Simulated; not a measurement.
Trial structure: C3H4, drawn as [C]=CC.

```xyz
7

C      0.8287     0.1446    -0.0454
C     -0.6493    -0.0631     0.0389
C      1.6517    -0.8943    -0.1685
H      1.2387     1.1485    -0.0063
H     -0.8953    -0.6863     0.9246
H     -1.0149    -0.5672    -0.8808
H     -1.1596     0.9178     0.1374
```
Charge 0, spin multiplicity 1.

Question: What does the optimisation end at, by PBE-D3(BJ)/def2-TZVP, restricted?

Answer: After 21 energy evaluations the energy has fallen by 54.1 kcal/mol and it rearranges, SMILES C#CC. Against the intended bonding: No longer counted as bonds: C1–H4 (1.09 → 2.28 Å). Newly counted as bonds: C3–H4 (2.09 → 1.07 Å). The end point (C3v): minimum.

Final geometry:
```xyz
7

C      0.4924     0.0870    -0.0271
C     -0.9361    -0.1665     0.0514
C      1.6831     0.2990    -0.0926
H      2.7351     0.4868    -0.1503
H     -1.1783    -0.7986     0.9188
H     -1.2965    -0.6808    -0.8520
H     -1.4997     0.7731     0.1515
```

Another start of this set ends 3.19 kcal/mol lower at this level (C=C=C; D2d). Bonds are judged by distance (1.2 times the sum of covalent radii, 1.32 for bridging hydrogen, 1.5 where pieces are held stiffly; atoms across a flat four-ring of two O, N, S or halogen bridges, and doubly bridged s-block atoms, are not joined).
